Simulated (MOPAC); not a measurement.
# CH2NOP (SMILES O=C=NP): PM6-DH+

What is the adiabatic ionisation energy of CH2NOP at PM6-DH+? 

The results are computed with MOPAC 23.2.5.

6 further runs of the same task are left out: 6 set aside as unsound or not needed.

## (1) The system as given

The species is CH2NOP (6 atoms), meant as a singlet with charge 0. As SMILES, `O=C=NP`. All atoms were displaced at random from a relaxed shape. The run starts from this shape.

Bond lengths: O1–C2 1.173 Å, C2–N3 1.220 Å, N3–P4 1.699 Å, P4–H5 1.432 Å, P4–H6 1.434 Å. Angles: O1–C2–N3 174.0°, C2–N3–P4 141.6°, N3–P4–H5 95.4°, N3–P4–H6 96.6°, H5–P4–H6 92.0°.

## (2) A geometry optimisation at PM6-DH+

Contents of ch2nop.mop:

```
PM6-DH+ PRECISE MULLIK GNORM=0.05 CYCLES=300 DISP AUX(PRECISION=6) T=10M THREADS=1
CH2NOP

O 1.250317 1 -2.080028 1 1.248204 1
C 0.760659 1 -1.167115 1 0.698375 1
N 0.369951 1 -0.171347 1 0.111650 1
P -1.052781 1 0.580253 1 -0.435194 1
H -0.554892 1 0.875955 1 -1.744934 1
H -0.735911 1 1.896095 1 0.037557 1
```

Started as:

```console
$ mopac ch2nop.mop
```

ch2nop.out:

```text
MOPAC v23.2.5
PM6-DH+ CALCULATION RESULTS
[...]
 *  GNORM      - EXIT WHEN GRADIENT NORM DROPS BELOW 0.050
[...]
           Empirical Formula: C H2 N O P  =     6 atoms
      MOLECULAR POINT GROUP   :   Cs
[...]
 CYCLE:     1 TIME:   0.004 TIME LEFT: 10.00M  GRAD.:    85.196 HEAT: -26.59075
[...]
 CYCLE:    32 TIME:   0.004 TIME LEFT: 10.00M  GRAD.:     0.016 HEAT: -32.64809
[...]
     SCF FIELD WAS ACHIEVED
[...]
                              SUM =        -32.64809 KCAL/MOL = FINAL HEAT OF FORMATION
          TOTAL ENERGY            =       -763.53828 EV
          ELECTRONIC ENERGY       =      -1907.78082 EV
          CORE-CORE REPULSION     =       1144.24255 EV
          COSMO AREA              =        101.47 SQUARE ANGSTROMS
          COSMO VOLUME            =         83.04 CUBIC ANGSTROMS
          GRADIENT NORM           =          0.01556          =       0.00635 PER ATOM
          IONIZATION POTENTIAL    =          9.922980 EV
          HOMO LUMO ENERGIES (EV) =         -9.923 -0.075
          NO. OF FILLED LEVELS    =         11
          MOLECULAR WEIGHT        =         75.0067         POINT GROUP:  Cs
[...]
                             CARTESIAN COORDINATES
   1    O        1.178091064    -2.097410693     1.254001119
   2    C        0.733425504    -1.166011951     0.696154654
   3    N        0.535428661    -0.105093582     0.090075568
   4    P       -1.031527337     0.555695184    -0.424483639
   5    H       -0.728868645     0.824222360    -1.826263777
   6    H       -0.914856050     1.902430598     0.124507532
           Empirical Formula: C H2 N O P  =     6 atoms
      MOLECULAR POINT GROUP   :   Cs
[...]
              NET ATOMIC CHARGES AND DIPOLE CONTRIBUTIONS
  ATOM NO.   TYPE          CHARGE      No. of ELECS.   s-Pop       p-Pop       d-Pop
    1          O          -0.330988        6.3310     1.84508     4.48591
    2          C           0.572831        3.4272     1.07515     2.35202
    3          N          -0.581430        5.5814     1.67433     3.90710
    4          P           0.281715        4.7183     1.62519     3.07252     0.02057
    5          H           0.028948        0.9711     0.97105
    6          H           0.028923        0.9711     0.97108
 DIPOLE           X         Y         Z       TOTAL
 POINT-CHG.    -2.975     1.551    -1.141     3.543
 HYBRID         1.457     0.460    -0.115     1.533
 SUM           -1.517     2.011    -1.256     2.814
[...]
 * JOB ENDED NORMALLY *
[...]
```

It took 0.12 s on 1 thread of Intel Xeon 6975P-C (Granite Rapids), shared host.

Step by step:

```csv
step,energy from the first frame kept (eV),largest force (eV/Å)
0,0.0000,2.6213
2,-0.1312,2.9959
4,-0.1886,0.9733
6,-0.2160,0.9681
8,-0.2305,0.2081
10,-0.2499,0.3536
12,-0.2572,0.3088
14,-0.2623,0.1326
16,-0.2626,0.0135
18,-0.2627,0.0049
20,-0.2627,0.0053
22,-0.2627,0.0030
24,-0.2627,0.0075
26,-0.2627,0.0140
28,-0.2627,0.0025
30,-0.2627,0.0068
31,-0.2627,0.0005
```

After the run. Bond lengths: O1–C2 1.173 Å, C2–N3 1.238 Å, N3–P4 1.777 Å, P4–H5 1.459 Å, P4–H6 1.459 Å. Angles: O1–C2–N3 166.9°, C2–N3–P4 127.0°, N3–P4–H5 99.4°, N3–P4–H6 99.4°, H5–P4–H6 100.1°.

## (3) The doublet cation: a structure relaxation at PM6-DH+

Contents of calc.mop:

```
PM6-DH+ DISP CHARGE=1 CYCLES=300 DOUBLET UHF GNORM=0.05 AUX(PRECISION=6) T=10M THREADS=1
CH2NOP

O 1.178091 1 -2.097411 1 1.254001 1
C 0.733426 1 -1.166012 1 0.696155 1
N 0.535429 1 -0.105094 1 0.090076 1
P -1.031527 1 0.555695 1 -0.424484 1
H -0.728869 1 0.824222 1 -1.826264 1
H -0.914856 1 1.902431 1 0.124508 1
```

Started as:

```console
$ mopac calc.mop
```

calc.out:

```text
MOPAC v23.2.5
PM6-DH+ CALCULATION RESULTS
[...]
 *  GNORM      - EXIT WHEN GRADIENT NORM DROPS BELOW 0.050
[...]
           Empirical Formula: C H2 N O P  =     6 atoms
      MOLECULAR POINT GROUP   :   Cs
[...]
 CYCLE:     1 TIME:   0.008 TIME LEFT: 10.00M  GRAD.:   159.219 HEAT:  188.8109
[...]
 CYCLE:    61 TIME:   0.004 TIME LEFT: 10.00M  GRAD.:     0.055 HEAT:  174.0802
[...]
     SCF FIELD WAS ACHIEVED
[...]
                              SUM =        174.08025 KCAL/MOL = FINAL HEAT OF FORMATION
          TOTAL ENERGY            =       -754.57389 EV
          ELECTRONIC ENERGY       =      -1903.77781 EV
          CORE-CORE REPULSION     =       1149.20393 EV
          COSMO AREA              =        100.73 SQUARE ANGSTROMS
          COSMO VOLUME            =         82.06 CUBIC ANGSTROMS
          GRADIENT NORM           =          0.05520          =       0.02254 PER ATOM
          IONIZATION POTENTIAL    =         15.306687 EV
          ALPHA SOMO LUMO (EV)    =        -15.307 -5.692
          BETA  SOMO LUMO (EV)    =        -16.885 -7.882
          NO. OF ALPHA ELECTRONS  =         11
          NO. OF BETA  ELECTRONS  =         10
          MOLECULAR WEIGHT        =         75.0067         POINT GROUP:  C1
[...]
                             CARTESIAN COORDINATES
   1    O        1.214658591    -1.942888318     1.428272727
   2    C        0.726381338    -1.173559166     0.722095507
   3    N        0.384890092    -0.407923193    -0.234634372
   4    P       -0.898946256     0.638049717    -0.454808792
   5    H       -0.760874808     1.268975747    -1.755712676
   6    H       -1.178005709     1.540444588     0.648652155
           Empirical Formula: C H2 N O P  =     6 atoms
      MOLECULAR POINT GROUP   :   C1
[...]
              NET ATOMIC CHARGES AND DIPOLE CONTRIBUTIONS
  ATOM NO.   TYPE          CHARGE      No. of ELECS.   s-Pop       p-Pop       d-Pop
    1          O          -0.058165        6.0582     1.84598     4.21218
    2          C           0.590354        3.4096     1.07655     2.33310
    3          N          -0.532176        5.5322     1.64243     3.88974
    4          P           0.747480        4.2525     1.37742     2.84833     0.02678
    5          H           0.142776        0.8572     0.85722
    6          H           0.109731        0.8903     0.89027
 DIPOLE           X         Y         Z       TOTAL
 POINT-CHG.    -3.874     4.043    -1.081     5.703
 HYBRID         0.418    -0.003     0.583     0.717
 SUM           -3.456     4.040    -0.499     5.340
[...]
                    (S**2)  =    0.756562
[...]
 * JOB ENDED NORMALLY *
[...]
```

Wall time 0.2 s (1 thread of Intel Xeon 6975P-C (Granite Rapids), shared host).

Step by step:

```csv
step,energy from the first frame kept (eV),largest force (eV/Å)
0,0.0000,3.9721
3,-0.3578,1.7105
6,-0.5297,1.0940
9,-0.5580,0.2509
12,-0.5611,0.2615
15,-0.5643,0.0536
18,-0.5664,0.0156
21,-0.5668,0.1239
24,-0.5710,0.1320
27,-0.5893,0.5614
30,-0.6134,0.1380
33,-0.6345,0.3391
36,-0.6384,0.0859
39,-0.6387,0.0233
42,-0.6388,0.0043
45,-0.6388,0.0017
48,-0.6388,0.0017
51,-0.6388,0.0017
54,-0.6388,0.0017
57,-0.6388,0.0018
60,-0.6388,0.0017
```

After the run. Bond lengths: O1–C2 1.153 Å, C2–N3 1.272 Å, N3–P4 1.671 Å, P4–H5 1.452 Å, P4–H6 1.453 Å. Angles: O1–C2–N3 167.4°, C2–N3–P4 133.0°, N3–P4–H5 108.5°, N3–P4–H6 115.9°, H5–P4–H6 115.4°.

## (4) Summary of results

Level: PM6-DH+.

```
                                                               quantity           value
                                run 1, PM6-DH+: total energy at the end    -28.05951 Eh
                                          run 1, PM6-DH+: dipole moment          2.81 D
                                            run 1, PM6-DH+: HOMO energy        -9.92 eV
                                            run 1, PM6-DH+: LUMO energy        -0.07 eV
                                          run 1, PM6-DH+: HOMO–LUMO gap         9.85 eV
                                      run 1, PM6-DH+: dispersion energy    -0.84 kJ/mol
                                      run 1, PM6-DH+: heat of formation  -32.6 kcal/mol
                                doublet cation: total energy at the end    -27.73008 Eh
                             doublet cation: HOMO energy (over α and β)       -15.31 eV
                             doublet cation: LUMO energy (over α and β)        -7.88 eV
                                      doublet cation: dispersion energy    -0.82 kJ/mol
                                      doublet cation: heat of formation  174.1 kcal/mol
                                                   doublet cation: ⟨S²⟩           0.757
adiabatic ionisation energy (to the doublet cation, no zero-point term)        8.965 eV
```

**Reading.** The adiabatic ionisation energy (to the doublet cation, no zero-point term) is 8.96 eV (207 kcal/mol). The optimisation (run 1, PM6-DH+) took 31 steps and changed the energy by -0.263 eV. Mulliken charges (run 1, PM6-DH+) run from -0.86 on N3 to +0.69 on P4. The optimisation (doublet cation) took 60 steps and changed the energy by -0.639 eV.
